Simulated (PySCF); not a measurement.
# C2HClOS (SMILES S=C1OC1Cl): levels of theory compared

Aim: a comparison of 6 runs (HF/STO-3G, HF/def2-SVP, B3LYP/6-31G*, PBE0/def2-SVP, TPSSh/def2-SVP, PBE/pcseg-2) of C2HClOS. 

The results are computed with PySCF 2.14.0.

### Step 1. The molecule

The species is C2HClOS (6 atoms), meant as a singlet with charge 0. As SMILES, `S=C1OC1Cl`. Geometry: relaxed at PBE0-D4/def2-TZVP.

Bond lengths: S1–C2 1.584 Å, C2–O3 1.331 Å, C2–C4 1.440 Å, O3–C4 1.460 Å, C4–Cl5 1.726 Å, C4–H6 1.084 Å. Angles: S1–C2–O3 140.6°, S1–C2–C4 155.9°, O3–C2–C4 63.4°, C2–O3–C4 61.9°, C2–C4–O3 54.7°, C2–C4–Cl5 121.4°, O3–C4–Cl5 116.7°, C2–C4–H6 122.4°, O3–C4–H6 114.3°, Cl5–C4–H6 113.2°.

### Step 2. Energy and gradient at HF/STO-3G (run 1)

calc.py reads:

```python
import pyscf.grad
from pyscf import gto, scf

mol = gto.M(
    atom='''
S   -0.684100  -1.636300   1.568100
C   -0.411400  -0.600000   0.400900
O   -1.050600   0.045600  -0.571900
C    0.376000   0.301100  -0.399600
Cl   0.818900   1.865800   0.178800
H    0.993200  -0.040200  -1.222400
''',
    charge=0,
    basis='sto-3g',
    max_memory=1860,
    verbose=4,
    spin=0,
)

mf = scf.RHF(mol)
mf.conv_tol = 1e-10
mf.kernel()
if not mf.converged:
    mf = mf.newton().run(mf.mo_coeff, mf.mo_occ)

etot = mf.e_tot
print('Final energy', etot)
grad = mf.Gradients().kernel()
mf.analyze()
```

Command:

```console
$ OMP_NUM_THREADS=1 python calc.py
```

Log:

```text
PySCF version 2.14.0

[... 67 lines left out ...]
Final energy -996.8927601881362
[... 17 lines left out ...]
Two-electron Coulomb Energy =          701.748847243236469
[... 6 lines left out ...]
MO #4   energy= -11.1921671998874  occ= 2
[... 4 lines left out ...]
MO #9   energy= -7.85465842152455  occ= 2
[... 4 lines left out ...]
MO #14  energy= -1.4599229521587   occ= 2
[... 4 lines left out ...]
MO #19  energy= -0.649789423774452 occ= 2
[... 4 lines left out ...]
MO #24  energy= -0.419828900427594 occ= 2
[... 4 lines left out ...]
MO #29  energy= 0.382080892846874  occ= 0
[... 4 lines left out ...]
MO #34  energy= 0.87616792221239   occ= 0
[... 43 lines left out ...]
Dipole moment(X, Y, Z, Debye):  0.60357, -1.19500, -0.84316
```

Run time: 2 s. Hardware: 1 thread of Intel Xeon Platinum 8259CL at 2.50GHz (Skylake/Cascade Lake), shared host; peak memory 0.12 GiB.

### Step 3. Energy and gradient at HF/def2-SVP (run 2)

job.py reads:

```python
import pyscf.grad
from pyscf import gto, scf

mol = gto.Mole()
mol.atom = '''
S   -0.684100  -1.636300   1.568100
C   -0.411400  -0.600000   0.400900
O   -1.050600   0.045600  -0.571900
C    0.376000   0.301100  -0.399600
Cl   0.818900   1.865800   0.178800
H    0.993200  -0.040200  -1.222400
'''
mol.charge = 0
mol.max_memory = 1860
mol.basis = 'def2-svp'
mol.verbose = 4
mol.build()

mf = scf.RHF(mol)
mf.conv_tol = 1e-10
mf.kernel()
if not mf.converged:
    mf = mf.newton().run(mf.mo_coeff, mf.mo_occ)

e_tot = mf.e_tot
print('Final energy', e_tot)
grad = mf.Gradients().kernel()
dip = mf.dip_moment()
pop, q = mf.mulliken_pop()
```

Command:

```console
$ OMP_NUM_THREADS=1 python job.py
```

Log:

```text
PySCF version 2.14.0

[... 66 lines left out ...]
converged SCF energy = -1007.7315187982
Final energy -1007.7315187982033
[... 12 lines left out ...]
Dipole moment(X, Y, Z, Debye):  1.91036,  0.27874, -1.36818
[... 90 lines left out ...]
charge of    5H =      0.12912
```

Wall time 10 s (1 thread of Intel Xeon Platinum 8259CL at 2.50GHz (Skylake/Cascade Lake), shared host); peak memory 0.16 GiB.

Runs 3 to 5 aren't shown in full; the table further down has their settings and results.

### Step 4. Energy and forces at PBE/pcseg-2 (run 6)

geometry.xyz reads:

```xyz
6

S     -0.684100    -1.636300     1.568100
C     -0.411400    -0.600000     0.400900
O     -1.050600     0.045600    -0.571900
C      0.376000     0.301100    -0.399600
Cl     0.818900     1.865800     0.178800
H      0.993200    -0.040200    -1.222400
```

job.py reads:

```python
from pyscf import gto, dft

mol = gto.M(
    atom='geometry.xyz',
    max_memory=1860,
    basis='pcseg-2',
    spin=0,
    charge=0,
    verbose=3,
)

myscf = dft.RKS(mol)
myscf.xc = 'pbe'
myscf.conv_tol = 1e-10
myscf.grids.level = 5
myscf.kernel()
if not myscf.converged:
    myscf = myscf.newton().run(myscf.mo_coeff, myscf.mo_occ)

e_tot = myscf.e_tot
print(f'total energy: {e_tot:.8f} hartree')
grad = myscf.nuc_grad_method().kernel()
dip = myscf.dip_moment()
pop, q = myscf.mulliken_pop()
```

Command:

```console
$ OMP_NUM_THREADS=1 python job.py
```

Log:

```text
converged SCF energy = -1009.95015831415
total energy: -1009.95015831 hartree
[... 9 lines left out ...]
Dipole moment(X, Y, Z, Debye):  1.28500,  0.33366, -1.37621
[... 179 lines left out ...]
charge of    5H =      0.12318
```

Run time: 3.9 min. Hardware: 1 thread of Intel Xeon Platinum 8259CL at 2.50GHz (Skylake/Cascade Lake), shared host; peak memory 2.3 GiB.

### Step 5. All runs side by side

```csv
run,level,integration grid,energy (Eh),dipole moment (D),HOMO energy (eV),LUMO energy (eV),wall time
1,HF/STO-3G,–,-996.892760,1.58,-7.21,5.20,2 s
2,HF/def2-SVP,–,-1007.731519,2.37,-10.02,1.88,10 s
3,B3LYP/6-31G* (spherical functions),5,-1010.342895,2.07,-6.89,-2.14,32 s
4,PBE0/def2-SVP,5,-1009.518509,1.98,-7.13,-1.94,35 s
5,TPSSh/def2-SVP,5,-1010.016800,2.00,-6.47,-2.42,40 s
6,PBE/pcseg-2,5,-1009.950158,1.91,-6.07,-3.08,3.9 min
```

### Step 6. What came out

| quantity | value |
| --- | --- |
| run 6: total energy | -1009.95016 Eh |
| run 6: dipole moment | 1.91 D |
| run 6: HOMO energy | -6.07 eV |
| run 6: LUMO energy | -3.08 eV |
| run 6: HOMO–LUMO gap | 2.99 eV |
| run 6: largest force on an atom | 1.328 eV/Å |

The dipole moment (its size) runs from 1.58 D (HF/STO-3G) to 2.37 D (HF/def2-SVP). The HOMO–LUMO gap runs from 2.99 eV (PBE/pcseg-2) to 12.41 eV (HF/STO-3G). The two ends differ in method and basis. Totals of different functionals can't be ranked against each other. In run 1 the basis is minimal, so the values are rough. All runs together took 5.9 min, the longest 3.9 min.
